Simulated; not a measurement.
Born–Oppenheimer molecular dynamics of FH₅SSi (8 atoms, charge 0, multiplicity 1). It starts at the highest image of a converged band, a first-order saddle point between two minima.

Method: RKS PBE0/6-31G*.

```
ensemble                      : NVE (velocity Verlet)
time step                     : 0.5 fs
steps asked                   : 200
starting velocities drawn for : 100 K
seed                          : 5690
```

First frame:

```xyz
8
Properties=species:S:1:pos:R:3
Si -0.220 0.027 -0.144
F -0.175 0.074 1.802
H 1.203 -0.386 0.047
H -0.258 1.453 -0.541
H -0.637 -0.886 -1.251
S -2.511 0.042 0.673
H -2.708 -1.290 0.695
H -1.281 0.094 1.820
```

Task: What does the run give?

Result: The run went to its last step.

* steps done: 200
* time covered: 100 fs
* mean temperature over the second half: 1103 K
* spread of the potential energy over the second half: 21.8 meV per atom
* mean potential energy of the second half above the start: -97.3 meV per atom

The conserved energy stayed within 0.034 meV per atom of its start (net change 0.0073 meV per atom), so the integration is sound. The kinetic energy rose, since the run started high on the potential surface and went downhill. It ends in pieces (FH + H4SSi), so much of that is their flight and rotation, not heat. A run of 0.1 ps of so small a system gives no equilibrium averages. The orbitals stay closed-shell, which can raise the energy where a bond breaks towards radicals; this wasn't checked here.

Task: What happens to the structure?

Result: Between its relaxed ends the band would form Si1–S6, F2–H8 and break Si1–F2, S6–H8. These pairs go: Si1–S6 2.43 → 2.17 Å, F2–H8 1.11 → 0.95 Å, Si1–F2 1.95 → 3.68 Å, S6–H8 1.68 → 2.63 Å. In the last frame they stand as after the step (other bonds may differ from the relaxed reactants and products). It ends as FH + H4SSi. Pairs count as bonded within 1.25 times the sum of covalent radii (0.12 Å more for H–H). The details hang on the random start.

Task: How do temperature and energy run in time?

Result: 
```tsv
time (fs)	T (K)	potential energy less start (eV)	conserved less start (meV/atom)
0	100	0.000	0.00
8	50	0.039	0.01
16	49	0.040	0.01
24	43	0.044	0.02
32	107	-0.006	0.01
40	176	-0.058	0.03
48	421	-0.249	0.00
56	737	-0.494	0.02
64	1150	-0.815	0.01
72	1303	-0.933	-0.01
80	1172	-0.832	-0.01
88	1179	-0.837	-0.01
96	1269	-0.907	-0.01
```

Time of the run: 9.2 min on 1 thread of AMD EPYC 7R43 64-Core Processor (Zen 3), with other jobs on the host, peak memory 0.13 GiB.
